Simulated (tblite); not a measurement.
Compound: C3H7P.
Atom-mapped SMILES: `[CH3:1][C@@H:2]1[CH2:3][PH:4]1` (hydrogens: H5, H6, H7 on C1; H8 on C2; H9, H10 on C3; H11 on P4)

All values are computed: GFN2-xTB (tblite) harmonic vibrations without scaling, gas phase. Against measured fundamentals such values can be off by several per cent, at times by over 20. Modes of hydrogen on phosphorus can be 10 to 20 % off.

Harmonic wavenumbers (cm⁻¹): 184.4, 282.7, 360.1, 622.4, 669.3, 713.7, 825.1, 878.7, 943.5, 947.4, 1003.7, 1024.5, 1079.2, 1151.7, 1180.5, 1326.8, 1409.7, 1418.9, 1485.2, 1493.0, 2242.1, 2997.3, 3002.0, 3019.7, 3024.5, 3048.4, 3065.3.

A = 11128, B = 4629, C = 3812 MHz; mass 74.029 u (most abundant isotopes); point group C1, symmetry number 1.

Question: Zero-point energy?

Answer: ½Σν̃ = 19700 cm⁻¹ = 235.66 kJ/mol.

Question: Give the ideal-gas entropy at 350 K and 1 bar in the rigid-rotor, harmonic-oscillator model (classical rotation).

Answer: Translation 165.87, rotation 106.21, vibration 38.06: S = 310.1 J/(mol K).

Question: And Cp and H(350 K) − H(0)?

Answer: Cp = 95.31 J/(mol K), of which vibrations give 62.06 (their classical limit is 27 R = 224.5); H(350 K) − H(0) = 20.17 kJ/mol without the zero-point energy, 8.53 from vibrations.

Question: Which modes carry the vibrational entropy at 350 K?

Answer: 184.4 cm⁻¹: 10.81; 282.7 cm⁻¹: 7.52; 360.1 cm⁻¹: 5.77; 622.4 cm⁻¹: 2.46; 669.3 cm⁻¹: 2.11; 713.7 cm⁻¹: 1.82 J/(mol K); the other 21 give 7.56 together.

Question: How do the functions run with temperature in this model?

Answer: 
| T (K) | S (J/(mol K)) | Cp (J/(mol K)) | H − H(0) (kJ/mol) | G − H(0) (kJ/mol) | ln q(vib) |
| --- | --- | --- | --- | --- | --- |
| 100 | 233.7 | 41.9 | 3.58 | -19.80 | 0.10 |
| 200 | 267.9 | 59.6 | 8.61 | -44.98 | 0.56 |
| 300 | 296.4 | 83.1 | 15.71 | -73.21 | 1.24 |
| 500 | 349.8 | 127.6 | 36.99 | -137.90 | 3.02 |
| 800 | 420.0 | 170.8 | 82.33 | -253.69 | 6.11 |
| 1000 | 460.3 | 189.8 | 118.48 | -341.80 | 8.19 |

q(vib) and H(0) count from the zero-point level.

Question: What must be added to the electronic energy to get the Gibbs energy at 350 K and 1 bar?

Answer: ZPE + [H(350 K) − H(0)] − T·S = 235.66 + 20.17 − 108.55 = 147.28 kJ/mol.

Hindered rotation and anharmonicity are outside this model. The structure is chiral; the term R ln 2 for an equal mix with its mirror image is left out.

The GFN2-xTB harmonic vibrations run behind this (11 atoms in its input) took 0.13 s (wall time) on one thread of Arm Neoverse V2. The host was shared with other jobs.
